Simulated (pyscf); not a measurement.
PySCF, gas phase, ωB97X-D3(BJ)/def2-SVP geometries.

Q: Estimate the classical barrier height and the reaction energy of Cl–GaH–Cl + ethylene (H₂C=CH₂) -> H₃C–CH₂–Ga(Cl)–Cl at PBE0-D3(BJ)/def2-TZVP. The step runs on the singlet surface, breaks Ga–H and forms C–Ga, C–H; take the separated reactants as zero.

A: ΔE‡ = 10.6 kcal/mol, ΔE = -37.6 kcal/mol. ωB97M-D3(BJ)/def2-TZVP gives 16.6 kcal/mol and -33.1 kcal/mol. Zero-point energy shifts the barrier by +1.6 kcal/mol. It is an addition across a multiple bond or ene-type step, with an imaginary mode of 833i cm⁻¹. On the reactant side the descent ends in a bound adduct (not fully relaxed), 13.0 kcal/mol under the separated species and 25.7 kcal/mol under the saddle at ωB97X-D3(BJ)/def2-TZVP. On the product side the descent ends in a point that may be a rotor saddle (no frequency run), 3.7 kcal/mol over the lowest minimum found and 46.1 kcal/mol under the saddle at ωB97X-D3(BJ)/def2-TZVP. At the saddle there is also a short C–Ga contact that neither side keeps. At ωB97X-D3(BJ)/def2-TZVP the barrier from the zero used here is 12.7 kcal/mol. One saddle was located; it need not be the lowest between these sides. Elements up to Kr have no core potential and no relativistic terms here.
